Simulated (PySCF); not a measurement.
## How the method moves the bond dissociation enthalpies of 2-methyl-1-pentene

Structure: `C=C(C)CCC` (C6H12). Non-hydrogen atoms are numbered in `[CH2:1]=[C:2]([CH3:3])[CH2:4][CH2:5][CH3:6]`.

All levels share the GFN2-xTB structures and the GFN2-xTB thermal terms; only the single-point energies (PySCF) change. Values are bond dissociation enthalpies (298 K, kJ/mol).

```
                   level  C4–C5  C4–H  C3–H  C5–C6  C2–C4
HSE06/def2-TZVP (grid 2)    284   336   348    357    379
        M06-2X/def2-TZVP    316   360   369    374    404
```

The widest spread is that of C4–C5: 31 kJ/mol, from 284 to 316.

Caveats: the order of C4–H and C3–H, of C3–H and C5–C6 is undecided: the gaps lie inside the method's error (some 20 kJ/mol, one structure a species); in free energy C5–C6 and C2–C4 (by 19.0 kJ/mol) differ by less than the method's error (some 20 kJ/mol), so that order is undecided; radicals beside a multiple bond are drawn in one resonance form, and their spin spreads.

Differences come from unrounded values, so a last digit can differ from that of the printed terms.

Cost: of two timed runs behind this (inputs of 18 atoms), the shorter took 3.7 min of wall time and the longer 4.6 min, on one thread of AMD EPYC 9R45. The hosts were shared with other jobs.
